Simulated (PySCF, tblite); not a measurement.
# C4H7OP: tautomers

Aim: compute the tautomers of C4H7OP (`O=[P@H]1C=CCC1`).

Programs: tblite 0.8.0 and PySCF 2.14.0, with routines of our own; each step states its level. All values are computed. Atoms count from 0.

### Step 1. The system as given

13 atoms, charge 0, multiplicity 1; geometry from: start built from the parent or by distance geometry.

### Step 2. Geometry optimisation with GFN2-xTB

What the job is given:

```
{"job": {"kind": "relax", "xc": "GFN2-xTB", "basis": "xTB"}, "charge": 0, "multiplicity": 1}
O      2.092700    -1.007400    -1.096900
P      1.429100    -0.317300     0.076300
C      0.706400     1.260100    -0.107200
C     -0.645800     1.232500    -0.287700
C     -1.250100    -0.160500    -0.230500
C     -0.220600    -1.095400     0.371500
H      2.157100    -0.284900     1.302800
H      1.269600     2.195700    -0.133000
H     -1.241400     2.090900    -0.445500
H     -1.489900    -0.467400    -1.261200
H     -2.180600    -0.178100     0.332700
H     -0.266600    -2.110000    -0.037300
H     -0.368600    -1.157300     1.480700
```

Launch:

```
OMP_NUM_THREADS=1 python redox_run.py task.json out
```

The driver reads the jobs from task.json and runs them one after another.

The log of the run:

```text
step      E/eV     max force
  0    -509.55013    3.489
  1    -509.72393    2.522
  2    -509.78929    0.659
  3    -509.80667    0.532
  4    -509.83106    0.314
  5    -509.83948    0.266
  6    -509.84519    0.214
  7    -509.84907    0.205
  8    -509.85259    0.160
  9    -509.85486    0.153
 10    -509.85632    0.108
 11    -509.85737    0.094
 12    -509.85835    0.081
 13    -509.85921    0.081
 14    -509.85993    0.060
 15    -509.86048    0.053
 16    -509.86096    0.060
 17    -509.86131    0.044
 18    -509.86151    0.037
 19    -509.86167    0.034
 20    -509.86185    0.046
 21    -509.86205    0.045
 22    -509.86221    0.029
 23    -509.86228    0.030
 24    -509.86234    0.029
 25    -509.86244    0.032
 26    -509.86260    0.047
 27    -509.86280    0.045
 28    -509.86298    0.032
 29    -509.86310    0.028
 30    -509.86322    0.030
 31    -509.86335    0.038
 32    -509.86347    0.032
 33    -509.86356    0.031
 34    -509.86365    0.032
 35    -509.86376    0.031
 36    -509.86391    0.041
 37    -509.86407    0.035
 38    -509.86423    0.033
 39    -509.86441    0.038
 40    -509.86463    0.044
 41    -509.86489    0.049
 42    -509.86515    0.041
 43    -509.86542    0.052
 44    -509.86576    0.060
 45    -509.86617    0.062
 46    -509.86663    0.066
 47    -509.86708    0.053
 48    -509.86753    0.049
 49    -509.86808    0.066
 50    -509.86885    0.088
 51    -509.86998    0.128
 52    -509.84046    0.694
 53    -509.87164    0.142
 54    -509.87277    0.109
 55    -509.86907    0.628
 56    -509.87708    0.078
 57    -509.87937    0.091
 58    -509.86642    0.863
 59    -509.88213    0.087
 60    -509.88408    0.112
 61    -509.87037    0.946
 62    -509.88768    0.117
 63    -509.88992    0.148
 64    -509.87754    0.930
 65    -509.89407    0.133
 66    -509.89624    0.151
 67    -509.89511    0.569
 68    -509.90083    0.144
 69    -509.90244    0.142
 70    -509.90509    0.271
 71    -509.90718    0.140
 72    -509.90836    0.063
 73    -509.90962    0.086
 74    -509.91017    0.064
 75    -509.91109    0.074
 76    -509.91210    0.064
 77    -509.91269    0.064
 78    -509.91301    0.048
 79    -509.91319    0.043
 80    -509.91339    0.034
 81    -509.91358    0.031
 82    -509.91376    0.028
 83    -509.91388    0.025
 84    -509.91395    0.025
 85    -509.91400    0.024
 86    -509.91403    0.017
 87    -509.91406    0.012
 88    -509.91407    0.010
```

Along the way: (not every step is listed) (the energy doesn't fall at every step)

| step | energy from step 0 (eV) | largest force (eV/Å) |
| --- | --- | --- |
| 0 | 0.0000 | 3.4888 |
| 1 | -0.1738 | 2.5224 |
| 2 | -0.2392 | 0.6593 |
| 3 | -0.2565 | 0.5322 |
| 4 | -0.2809 | 0.3140 |
| 5 | -0.2893 | 0.2660 |
| 6 | -0.2951 | 0.2137 |
| 7 | -0.2989 | 0.2053 |
| 8 | -0.3025 | 0.1599 |
| 15 | -0.3103 | 0.0531 |
| 22 | -0.3121 | 0.0293 |
| 29 | -0.3130 | 0.0285 |
| 36 | -0.3138 | 0.0411 |
| 43 | -0.3153 | 0.0524 |
| 50 | -0.3187 | 0.0879 |
| 57 | -0.3292 | 0.0910 |
| 64 | -0.3274 | 0.9304 |
| 71 | -0.3570 | 0.1399 |
| 78 | -0.3629 | 0.0476 |
| 83 | -0.3637 | 0.0254 |
| 84 | -0.3638 | 0.0247 |
| 85 | -0.3639 | 0.0235 |
| 86 | -0.3639 | 0.0173 |
| 87 | -0.3639 | 0.0124 |
| 88 | -0.3639 | 0.0097 |

Distances of close pairs at the start and the end, largest changes first:

| bond | before (Å) | after (Å) | change (Å) |
| --- | --- | --- | --- |
| P1–C2 | 1.745 | 1.807 | +0.062 |
| O0–P1 | 1.514 | 1.463 | -0.051 |
| C2–C3 | 1.364 | 1.326 | -0.038 |
| C5–H12 | 1.121 | 1.089 | -0.031 |
| P1–H6 | 1.427 | 1.398 | -0.029 |
| C3–H8 | 1.057 | 1.081 | +0.024 |
| C3–C4 | 1.520 | 1.500 | -0.019 |
| C2–H7 | 1.092 | 1.077 | -0.016 |

The end geometry stands in the next job.

### Step 3. Infrared spectrum with GFN2-xTB

What the job is given:

```
{"job": {"kind": "ir", "xc": "GFN2-xTB", "basis": "xTB"}, "charge": 0, "multiplicity": 1}
O      2.574865    -0.901147    -0.387854
P      1.405091    -0.309873     0.262662
C      0.718564     1.236261    -0.372605
C     -0.605266     1.174466    -0.429281
C     -1.264175    -0.084497     0.051784
C     -0.202782    -1.184907     0.118732
H      1.586879    -0.088230     1.630701
H      1.318940     2.075622    -0.679759
H     -1.232718     1.982146    -0.777809
H     -2.093366    -0.362586    -0.602389
H     -1.684895     0.102930     1.044215
H     -0.154208    -1.744098    -0.820429
H     -0.375707    -1.895112     0.926577
```

The log of the run:

```text
mode    cm-1     km/mol
  1     104.0      3.70
  2     231.8      6.32
  3     294.9     13.38
  4     414.3      7.02
  5     442.1      1.66
  6     633.0     21.07
  7     689.9      5.20
  8     723.3     70.25
  9     748.1      6.65
 10     798.0      7.65
 11     879.2     91.18
 12     890.8      6.66
 13     931.9     27.18
 14     947.0      2.93
 15     966.7     18.96
 16    1035.6      9.29
 17    1089.3      2.02
 18    1101.4      1.89
 19    1161.3      6.53
 20    1221.7      5.80
 21    1258.3     56.93
 22    1291.1    159.79
 23    1307.9    104.48
 24    1429.0      3.53
 25    1467.4      9.33
 26    1652.4     30.96
 27    2250.1    239.71
 28    2940.3      3.24
 29    2951.1     25.79
 30    2978.0     26.85
 31    2992.0     13.61
 32    3071.9     26.96
 33    3105.3     13.18
ZPE 263.173  H(298)-E 281.456  G(298)-E 185.120 kJ/mol  S 323.11 J/(mol K)
```

The strongest bands and the atoms that carry them (share of the mass-weighted mode):

| cm⁻¹ | km/mol | atoms |
| --- | --- | --- |
| 723 | 70.2 | C5 23 %, P1 22 %, H11 18 % |
| 879 | 91.2 | H6 31 %, P1 18 %, H7 12 %, C5 11 % |
| 932 | 27.2 | H6 41 %, H11 12 % |
| 1258 | 56.9 | H8 41 %, C2 14 %, O0 12 %, C3 12 % |
| 1291 | 159.8 | O0 26 %, P1 18 %, C4 16 %, H9 16 % |
| 1308 | 104.5 | C4 19 %, O0 19 %, H9 16 %, P1 13 % |
| 1652 | 31.0 | C3 53 %, C2 42 % |
| 2250 | 239.7 | H6 97 % |

### Step 4. Single point (C4H7OP): M06-2X/def2-TZVP

Geometry: GFN2-xTB.

The job, as its differences from that of step 3:

```diff
@@ -1,2 +1,2 @@
-{"job": {"kind": "ir", "xc": "GFN2-xTB", "basis": "xTB"}, "charge": 0, "multiplicity": 1}
+{"job": {"kind": "sp", "xc": "M06-2X", "basis": "def2-TZVP", "grid": 3}, "charge": 0, "multiplicity": 1}
 O      2.574865    -0.901147    -0.387854
```

The log of the run:

```text
coarse grid: 49616 points
cycle   1  E = -573.0508583503  dE =  1.325e+00  |g| = 8.460e-01  |ddm| = 2.848e+00
cycle   2  E = -572.8350951827  dE =  2.158e-01  |g| = 1.385e+00  |ddm| = 2.802e+00
cycle   3  E = -573.1972858100  dE = -3.622e-01  |g| = 1.007e-01  |ddm| = 2.095e+00
cycle   4  E = -573.1990171855  dE = -1.731e-03  |g| = 5.594e-02  |ddm| = 1.158e-01
cycle   5  E = -573.1997763721  dE = -7.592e-04  |g| = 7.817e-03  |ddm| = 4.804e-02
cycle   6  E = -573.1997865843  dE = -1.021e-05  |g| = 4.550e-03  |ddm| = 9.821e-03
cycle   7  E = -573.1997920207  dE = -5.436e-06  |g| = 9.984e-04  |ddm| = 3.885e-03
final grid: 158392 points
cycle   8  E = -573.2004407481  dE = -9.995e-06  |g| = 1.663e-03  |ddm| = 1.864e-02
cycle   9  E = -573.2004406676  dE =  8.042e-08  |g| = 1.771e-03  |ddm| = 2.840e-03
cycle  10  E = -573.2004413535  dE = -6.858e-07  |g| = 2.851e-04  |ddm| = 1.599e-03
cycle  11  E = -573.2004413716  dE = -1.814e-08  |g| = 9.667e-05  |ddm| = 3.816e-04
cycle  12  E = -573.2004413736  dE = -2.021e-09  |g| = 3.916e-05  |ddm| = 1.168e-04
converged SCF energy = -573.2004413736
```

Run time: 69 s. Hardware: 1 thread of Intel Xeon at 2.50GHz, shared host; peak memory 0.72 GiB.

### Step 5. Single point (C4H7OP): M06-2X/def2-TZVP in N,N-dimethylformamide

Geometry: GFN2-xTB.

The job, as its differences from that of step 4:

```diff
@@ -1,2 +1,2 @@
-{"job": {"kind": "sp", "xc": "M06-2X", "basis": "def2-TZVP", "grid": 3}, "charge": 0, "multiplicity": 1}
+{"job": {"kind": "sp", "xc": "M06-2X", "basis": "def2-TZVP", "grid": 3, "solvent": "N,N-dimethylformamide"}, "charge": 0, "multiplicity": 1}
 O      2.574865    -0.901147    -0.387854
```

The log of the run:

```text
final grid: 158392 points
cycle   1  E = -573.2159749568  dE = -2.227e-03  |g| = 5.366e-02  |ddm| = 2.421e-01
cycle   2  E = -573.2157020401  dE =  2.729e-04  |g| = 7.185e-02  |ddm| = 1.390e-01
cycle   3  E = -573.2165835061  dE = -8.815e-04  |g| = 4.263e-03  |ddm| = 6.021e-02
cycle   4  E = -573.2165900298  dE = -6.524e-06  |g| = 2.673e-03  |ddm| = 1.274e-02
cycle   5  E = -573.2165918715  dE = -1.842e-06  |g| = 8.251e-04  |ddm| = 4.694e-03
cycle   6  E = -573.2165920466  dE = -1.751e-07  |g| = 1.959e-04  |ddm| = 1.196e-03
cycle   7  E = -573.2165920560  dE = -9.380e-09  |g| = 4.675e-05  |ddm| = 2.378e-04
converged SCF energy = -573.2165920560
```

Run time: 69 s. Hardware: 1 thread of Intel Xeon at 2.50GHz, shared host; peak memory 0.75 GiB.

### Step 6. Single point (C₄H₇OP): M06-2X/def2-TZVP in diethylether

Geometry: GFN2-xTB.

The job, as its differences from that of step 5:

```diff
@@ -1,2 +1,2 @@
-{"job": {"kind": "sp", "xc": "M06-2X", "basis": "def2-TZVP", "grid": 3, "solvent": "N,N-dimethylformamide"}, "charge": 0, "multiplicity": 1}
+{"job": {"kind": "sp", "xc": "M06-2X", "basis": "def2-TZVP", "grid": 3, "solvent": "diethylether"}, "charge": 0, "multiplicity": 1}
 O      2.574865    -0.901147    -0.387854
```

The log of the run:

```text
final grid: 158392 points
cycle   1  E = -573.2113725986  dE = -1.109e-03  |g| = 4.099e-02  |ddm| = 1.784e-01
cycle   2  E = -573.2111530098  dE =  2.196e-04  |g| = 5.701e-02  |ddm| = 1.089e-01
cycle   3  E = -573.2117123313  dE = -5.593e-04  |g| = 2.746e-03  |ddm| = 4.831e-02
cycle   4  E = -573.2117144194  dE = -2.088e-06  |g| = 1.807e-03  |ddm| = 6.575e-03
cycle   5  E = -573.2117152397  dE = -8.203e-07  |g| = 6.107e-04  |ddm| = 3.206e-03
cycle   6  E = -573.2117153327  dE = -9.291e-08  |g| = 1.567e-04  |ddm| = 9.402e-04
cycle   7  E = -573.2117153386  dE = -5.964e-09  |g| = 3.198e-05  |ddm| = 1.918e-04
converged SCF energy = -573.2117153386
```

Wall time 67 s (1 thread of Intel Xeon at 2.50GHz, shared host); peak memory 0.76 GiB.

(Part 1 of 2 ends here.)
